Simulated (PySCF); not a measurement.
# tetrafluoroethene (C2F4): electronic excitations at several levels of theory, part 2 of 2

PySCF 2.14.0. Atoms count from 0. The steps go on from the part before.

## Step 7: Excited states and response: PBE0/def2-TZVP

Job settings and geometry (Å):

```
{"job": {"kind": "uv", "xc": "PBE0", "basis": "def2-TZVP"}, "charge": 0, "multiplicity": 1}
F     -1.719087    -0.363644    -0.096705
C     -0.525173     0.076749    -0.401462
F     -0.469971     0.695095    -1.554028
C      0.533041    -0.087402     0.386524
F      0.478591    -0.705196     1.539207
F      1.726841     0.354027     0.081822
```

With the program's defaults for keys left out, this is: TDDFT PBE0/def2-TZVP, vertical, gas phase, core orbitals frozen in the response.

Standard output:

```text
coarse grid: 6520 points
cycle   1  E = -475.1545686575  dE =  1.182e+00  |g| = 8.217e-01  |ddm| = 2.408e+00
cycle   2  E = -475.0189967581  dE =  1.356e-01  |g| = 1.264e+00  |ddm| = 9.070e-01
cycle   3  E = -475.2568678628  dE = -2.379e-01  |g| = 5.699e-02  |ddm| = 5.693e-01
cycle   4  E = -475.2573084300  dE = -4.406e-04  |g| = 1.208e-02  |ddm| = 4.338e-02
cycle   5  E = -475.2573280029  dE = -1.957e-05  |g| = 2.596e-03  |ddm| = 9.999e-03
cycle   6  E = -475.2573294395  dE = -1.437e-06  |g| = 2.876e-04  |ddm| = 2.215e-03
final grid: 68832 points
cycle   7  E = -475.2660435522  dE = -6.010e-05  |g| = 2.790e-03  |ddm| = 3.040e-02
cycle   8  E = -475.2660429590  dE =  5.931e-07  |g| = 3.404e-03  |ddm| = 3.032e-03
cycle   9  E = -475.2660448720  dE = -1.913e-06  |g| = 5.553e-04  |ddm| = 1.699e-03
cycle  10  E = -475.2660449091  dE = -3.715e-08  |g| = 1.154e-04  |ddm| = 3.668e-04
cycle  11  E = -475.2660449112  dE = -2.114e-09  |g| = 1.012e-05  |ddm| = 8.236e-05
cycle  12  E = -475.2660449112  dE = -5.343e-12  |g| = 6.954e-06  |ddm| = 1.092e-05
converged SCF energy = -475.2660449112

Static polarisability (au): isotropic 26.313, principal 18.058 26.143 34.739

Singlet excitations
state   eV       nm        f      main configurations
  1   7.0537    175.8   0.00000   H->L+2 0.99
  2   7.5784    163.6   0.04819   H->L+1 0.99
  3   8.3638    148.2   0.40542   H->L 0.96
  4   8.5771    144.6   0.00005   H->L+3 0.99
  5  11.1824    110.9   0.00000   H->L+4 0.98
  6  11.4830    108.0   0.00000   H-1->L 1.00
  7  11.5772    107.1   0.00000   H-2->L 0.97
  8  12.0061    103.3   0.00000   H->L+6 0.99
  9  12.0202    103.1   0.00000   H-3->L 1.00
 10  12.0460    102.9   0.00000   H->L+5 0.95

Triplet excitations (Tamm-Dancoff, eV): 4.6640 6.4020 7.0204 7.6600
```

Wall time 18 s (1 thread of Arm Neoverse V2, shared host); peak memory 0.71 GiB.

Key values: HOMO -7.46 eV, LUMO 0.84 eV; lowest singlet 7.05 eV.

## Step 8: Excited states and response: PBE0/aug-cc-pVDZ

Settings changed since step 7:

```diff
@@ -1,2 +1,2 @@
-{"job": {"kind": "uv", "xc": "PBE0", "basis": "def2-TZVP"}, "charge": 0, "multiplicity": 1}
+{"job": {"kind": "uv", "xc": "PBE0", "basis": "aug-cc-pVDZ"}, "charge": 0, "multiplicity": 1}
 F     -1.719087    -0.363644    -0.096705
```

Level: TDDFT PBE0/aug-cc-pVDZ, vertical, gas phase, core orbitals frozen in the response.

Standard output:

```text
coarse grid: 6520 points
cycle   1  E = -475.0268130099  dE =  1.197e+00  |g| = 7.392e-01  |ddm| = 4.724e+00
cycle   2  E = -474.9155189413  dE =  1.113e-01  |g| = 1.116e+00  |ddm| = 2.547e+00
cycle   3  E = -475.1184932597  dE = -2.030e-01  |g| = 5.892e-02  |ddm| = 1.532e+00
cycle   4  E = -475.1189950135  dE = -5.018e-04  |g| = 1.178e-02  |ddm| = 8.330e-02
cycle   5  E = -475.1190193219  dE = -2.431e-05  |g| = 2.155e-03  |ddm| = 2.555e-02
cycle   6  E = -475.1190204165  dE = -1.095e-06  |g| = 2.424e-04  |ddm| = 6.169e-03
final grid: 68832 points
cycle   7  E = -475.1206110569  dE = -2.618e-05  |g| = 5.090e-03  |ddm| = 7.443e-02
cycle   8  E = -475.1206059322  dE =  5.125e-06  |g| = 7.694e-03  |ddm| = 1.795e-02
cycle   9  E = -475.1206156802  dE = -9.748e-06  |g| = 2.246e-04  |ddm| = 9.535e-03
cycle  10  E = -475.1206156901  dE = -9.959e-09  |g| = 6.967e-05  |ddm| = 7.717e-04
cycle  11  E = -475.1206156910  dE = -9.009e-10  |g| = 1.156e-05  |ddm| = 1.430e-04
converged SCF energy = -475.1206156910

Static polarisability (au): isotropic 28.672, principal 20.345 28.489 37.183

Singlet excitations
state   eV       nm        f      main configurations
  1   6.3562    195.1   0.01823   H->L 0.99
  2   6.7362    184.1   0.00000   H->L+3 0.89, H->L+8 0.11
  3   7.2581    170.8   0.00000   H->L+2 0.98
  4   7.7793    159.4   0.00000   H->L+4 1.00
  5   8.2958    149.5   0.35543   H->L+1 0.93
  6   8.5502    145.0   0.00000   H->L+8 0.89, H->L+3 0.11
  7   8.7547    141.6   0.03434   H->L+5 0.99
  8   8.9301    138.8   0.00000   H->L+6 1.00
  9   9.0122    137.6   0.05704   H->L+7 0.96
 10   9.3400    132.7   0.00000   H->L+9 0.96

Triplet excitations (Tamm-Dancoff, eV): 4.6603 6.0747 6.2266 6.9408
```

Wall time 12 s (1 thread of Arm Neoverse V2, shared host); peak memory 0.59 GiB.

In short: HOMO -7.53 eV, LUMO 0.17 eV; lowest singlet 6.36 eV.

## Step 9: Ultraviolet spectrum: PBE0/aug-cc-pVTZ

Settings changed since step 8:

```diff
@@ -1,2 +1,2 @@
-{"job": {"kind": "uv", "xc": "PBE0", "basis": "aug-cc-pVDZ"}, "charge": 0, "multiplicity": 1}
+{"job": {"kind": "uv", "xc": "PBE0", "basis": "aug-cc-pVTZ"}, "charge": 0, "multiplicity": 1}
 F     -1.719087    -0.363644    -0.096705
```

With the program's defaults for keys left out, this is: TDDFT PBE0/aug-cc-pVTZ, vertical, gas phase, core orbitals frozen in the response.

Standard output:

```text
coarse grid: 6520 points
cycle   1  E = -475.1481917283  dE =  1.183e+00  |g| = 8.136e-01  |ddm| = 4.588e+00
cycle   2  E = -475.0167705117  dE =  1.314e-01  |g| = 1.253e+00  |ddm| = 1.932e+00
cycle   3  E = -475.2481251375  dE = -2.314e-01  |g| = 5.916e-02  |ddm| = 1.199e+00
cycle   4  E = -475.2485832636  dE = -4.581e-04  |g| = 1.316e-02  |ddm| = 6.625e-02
cycle   5  E = -475.2486065774  dE = -2.331e-05  |g| = 2.776e-03  |ddm| = 1.806e-02
cycle   6  E = -475.2486082134  dE = -1.636e-06  |g| = 3.038e-04  |ddm| = 4.687e-03
final grid: 68832 points
cycle   7  E = -475.2471145612  dE = -5.741e-05  |g| = 4.305e-03  |ddm| = 1.686e-01
cycle   8  E = -475.2471115202  dE =  3.041e-06  |g| = 6.307e-03  |ddm| = 1.226e-02
cycle   9  E = -475.2471174666  dE = -5.946e-06  |g| = 2.964e-04  |ddm| = 6.100e-03
cycle  10  E = -475.2471174772  dE = -1.061e-08  |g| = 1.052e-04  |ddm| = 5.860e-04
cycle  11  E = -475.2471174792  dE = -1.987e-09  |g| = 1.245e-05  |ddm| = 1.547e-04
cycle  12  E = -475.2471174792  dE = -1.387e-11  |g| = 7.842e-06  |ddm| = 1.965e-05
converged SCF energy = -475.2471174792

Static polarisability (au): isotropic 29.295, principal 21.154 28.921 37.809

Singlet excitations
state   eV       nm        f      main configurations
  1   6.3140    196.4   0.01706   H->L 0.99
  2   6.7375    184.0   0.00000   H->L+3 0.86, H->L+8 0.14
  3   7.1907    172.4   0.00000   H->L+1 0.97
  4   7.6249    162.6   0.00000   H->L+4 1.00
  5   8.2849    149.7   0.34270   H->L+2 0.92
  6   8.3771    148.0   0.00001   H->L+8 0.86, H->L+3 0.14
  7   8.5256    145.4   0.02920   H->L+5 0.99
  8   8.7202    142.2   0.00000   H->L+6 1.00
  9   8.7858    141.1   0.06429   H->L+7 0.95
 10   9.1745    135.1   0.00000   H->L+9 0.95

Triplet excitations (Tamm-Dancoff, eV): 4.6697 6.0385 6.2332 6.9137
```

Run time: 33 s. Hardware: 1 thread of Arm Neoverse V2, shared host; peak memory 0.88 GiB.

Key values: HOMO -7.53 eV, LUMO 0.10 eV; lowest singlet 6.31 eV.

## Step 10: TDDFT and polarisability: PBE0/def2-TZVPD

Settings changed since step 9:

```diff
@@ -1,2 +1,2 @@
-{"job": {"kind": "uv", "xc": "PBE0", "basis": "aug-cc-pVTZ"}, "charge": 0, "multiplicity": 1}
+{"job": {"kind": "uv", "xc": "PBE0", "basis": "def2-TZVPD"}, "charge": 0, "multiplicity": 1}
 F     -1.719087    -0.363644    -0.096705
```

With the program's defaults for keys left out, this is: TDDFT PBE0/def2-TZVPD, vertical, gas phase, core orbitals frozen in the response.

Standard output:

```text
coarse grid: 6520 points
cycle   1  E = -475.1571462369  dE =  1.186e+00  |g| = 8.219e-01  |ddm| = 2.265e+00
cycle   2  E = -475.0206585940  dE =  1.365e-01  |g| = 1.267e+00  |ddm| = 1.042e+00
cycle   3  E = -475.2595694098  dE = -2.389e-01  |g| = 5.886e-02  |ddm| = 6.037e-01
cycle   4  E = -475.2600357852  dE = -4.664e-04  |g| = 1.288e-02  |ddm| = 8.039e-02
cycle   5  E = -475.2600586466  dE = -2.286e-05  |g| = 2.711e-03  |ddm| = 1.008e-02
cycle   6  E = -475.2600602191  dE = -1.572e-06  |g| = 3.004e-04  |ddm| = 2.408e-03
final grid: 68832 points
cycle   7  E = -475.2687869706  dE = -6.176e-05  |g| = 2.804e-03  |ddm| = 1.403e-01
cycle   8  E = -475.2687863984  dE =  5.722e-07  |g| = 3.394e-03  |ddm| = 7.313e-03
cycle   9  E = -475.2687882984  dE = -1.900e-06  |g| = 5.743e-04  |ddm| = 1.787e-03
cycle  10  E = -475.2687883384  dE = -3.997e-08  |g| = 1.200e-04  |ddm| = 3.069e-04
cycle  11  E = -475.2687883407  dE = -2.294e-09  |g| = 1.094e-05  |ddm| = 9.028e-05
cycle  12  E = -475.2687883407  dE = -6.025e-12  |g| = 7.732e-06  |ddm| = 2.137e-05
converged SCF energy = -475.2687883407

Static polarisability (au): isotropic 29.394, principal 21.243 29.006 37.933

Singlet excitations
state   eV       nm        f      main configurations
  1   6.3397    195.6   0.01503   H->L 0.99
  2   6.8042    182.2   0.00000   H->L+3 0.80, H->L+7 0.13
  3   7.3589    168.5   0.00000   H->L+2 0.90, H->L+3 0.08
  4   8.1632    151.9   0.00000   H->L+4 1.00
  5   8.3266    148.9   0.39385   H->L+1 0.96
  6   8.5884    144.4   0.00000   H->L+7 0.86, H->L+3 0.12
  7   8.9637    138.3   0.04908   H->L+6 0.98
  8   8.9854    138.0   0.00000   H->L+5 1.00
  9   9.3216    133.0   0.00701   H->L+8 0.99
 10   9.4271    131.5   0.01659   H->L+9 1.00

Triplet excitations (Tamm-Dancoff, eV): 4.6645 6.0603 6.2650 7.0050
```

It took 26 s on 1 thread of Arm Neoverse V2, shared host; peak memory 0.81 GiB.

This run: HOMO -7.53 eV, LUMO 0.13 eV; lowest singlet 6.34 eV.

## Step 11: Excited states and response: PBE0/6-31+G*

Settings changed since step 10:

```diff
@@ -1,2 +1,2 @@
-{"job": {"kind": "uv", "xc": "PBE0", "basis": "def2-TZVPD"}, "charge": 0, "multiplicity": 1}
+{"job": {"kind": "uv", "xc": "PBE0", "basis": "6-31+G*"}, "charge": 0, "multiplicity": 1}
 F     -1.719087    -0.363644    -0.096705
```

Method: TDDFT PBE0/6-31+G*, vertical, gas phase, core orbitals frozen in the response.

Standard output:

```text
coarse grid: 6520 points
cycle   1  E = -474.9767728030  dE =  1.194e+00  |g| = 7.164e-01  |ddm| = 2.713e+00
cycle   2  E = -474.8752460604  dE =  1.015e-01  |g| = 1.077e+00  |ddm| = 1.203e+00
cycle   3  E = -475.0660606774  dE = -1.908e-01  |g| = 5.653e-02  |ddm| = 7.367e-01
cycle   4  E = -475.0665492792  dE = -4.886e-04  |g| = 1.164e-02  |ddm| = 5.606e-02
cycle   5  E = -475.0665764508  dE = -2.717e-05  |g| = 1.995e-03  |ddm| = 1.053e-02
cycle   6  E = -475.0665773537  dE = -9.029e-07  |g| = 1.923e-04  |ddm| = 2.060e-03
final grid: 68832 points
cycle   7  E = -475.0729866760  dE = -1.384e-05  |g| = 6.363e-03  |ddm| = 2.276e-02
cycle   8  E = -475.0729785252  dE =  8.151e-06  |g| = 9.644e-03  |ddm| = 9.931e-03
cycle   9  E = -475.0729936337  dE = -1.511e-05  |g| = 1.784e-04  |ddm| = 5.834e-03
cycle  10  E = -475.0729936404  dE = -6.734e-09  |g| = 5.631e-05  |ddm| = 2.183e-04
cycle  11  E = -475.0729936411  dE = -6.352e-10  |g| = 9.927e-06  |ddm| = 5.350e-05
converged SCF energy = -475.0729936411

Static polarisability (au): isotropic 26.543, principal 17.820 26.004 35.805

Singlet excitations
state   eV       nm        f      main configurations
  1   6.4142    193.3   0.02375   H->L 0.99
  2   6.7603    183.4   0.00000   H->L+2 0.91, H->L+8 0.08
  3   7.4538    166.3   0.00000   H->L+3 0.98
  4   7.9743    155.5   0.00000   H->L+4 1.00
  5   8.3635    148.2   0.40183   H->L+1 0.94
  6   8.8184    140.6   0.00000   H->L+8 0.91, H->L+2 0.08
  7   9.0576    136.9   0.03413   H->L+5 0.99
  8   9.2125    134.6   0.00000   H->L+6 1.00
  9   9.2734    133.7   0.03471   H->L+7 0.98
 10   9.6284    128.8   0.00000   H->L+9 0.96

Triplet excitations (Tamm-Dancoff, eV): 4.6340 6.1317 6.2313 7.0365
```

It took 8.3 s on 1 thread of Arm Neoverse V2, shared host; peak memory 0.5 GiB.

In short: HOMO -7.59 eV, LUMO 0.18 eV; lowest singlet 6.41 eV.

## Step 12: Side by side: electronic excitations

Excitations and ground-state properties, with basis size and wall time:

| run | lowest singlet (eV) | brightest (eV) | f | gap (eV) | α (Å³) | μ (D) | functions | time |
| --- | --- | --- | --- | --- | --- | --- | --- | --- |
| wB97X-D/def2-SVPD | 6.94 | 8.35 | 0.422 | 11.59 | 4.30 | 0.00 | 132 | 19 s |
| LC-wPBE/def2-SVPD | 7.15 | 8.30 | 0.431 | 12.45 | 4.30 | 0.00 | 132 | 23 s |
| PBE0/6-31G* | 7.22 | 8.49 | 0.412 | 8.24 | 3.26 | 0.00 | 84 | 5.8 s |
| PBE0/def2-SVP | 7.29 | 8.50 | 0.427 | 8.24 | 3.19 | 0.00 | 84 | 5.8 s |
| PBE0/def2-TZVP | 7.05 | 8.36 | 0.405 | 8.30 | 3.90 | 0.00 | 186 | 18 s |
| PBE0/aug-cc-pVDZ | 6.36 | 8.30 | 0.355 | 7.70 | 4.25 | 0.00 | 138 | 12 s |
| PBE0/aug-cc-pVTZ | 6.31 | 8.28 | 0.343 | 7.63 | 4.34 | 0.00 | 276 | 33 s |
| PBE0/def2-TZVPD | 6.34 | 8.33 | 0.394 | 7.66 | 4.36 | 0.00 | 234 | 26 s |
| PBE0/6-31+G* | 6.41 | 8.36 | 0.402 | 7.77 | 3.93 | 0.00 | 108 | 8.3 s |

## Step 13: What came out

The summary covers parts 1 to 2.

| quantity | value |
| --- | --- |
| point group | D2h |
| rotational constants (main isotopes) | 5.54, 3.25, 2.05 GHz |
| lowest singlet (wB97X-D/def2-SVPD) | 6.94 eV (179 nm), f = 0.020 |
| brightest single state of those computed | state 4, 8.35 eV, f = 0.422 |
| lowest triplet | 4.73 eV |
| vertical ionisation energy (ΔSCF) | 10.40 eV |
| range of the lowest singlet | 6.31 to 7.29 eV |

What this shows: Single values in the summary come from the first run of each kind that ended normally (wB97X-D/def2-SVPD), which need not be the best level. The optimisation took 6 steps and gained 0.063 eV; among the close pairs (by a distance rule), C1–C3 changed most, from 1.366 to 1.330 Å. The lowest singlet, at 6.94 eV, is HOMO→LUMO 0.96 and is weak; of the 10 states computed, the strongest absorption comes from state 4 at 8.35 eV. The lowest triplet lies 2.21 eV below the lowest singlet (triplets in Tamm-Dancoff, singlets in full TDDFT). At wB97X-D/def2-SVPD, the highest states lie near or above the ionisation energy, where they hang on the basis. ΔSCF puts the ionisation energy at 10.40 eV, 0.80 eV above −ε(HOMO). The lowest singlet runs from 6.31 eV (PBE0/aug-cc-pVTZ) to 7.29 eV (PBE0/def2-SVP), while the orbital gap spans 7.63 to 12.45 eV. The lowest state need not be the same one in every run.
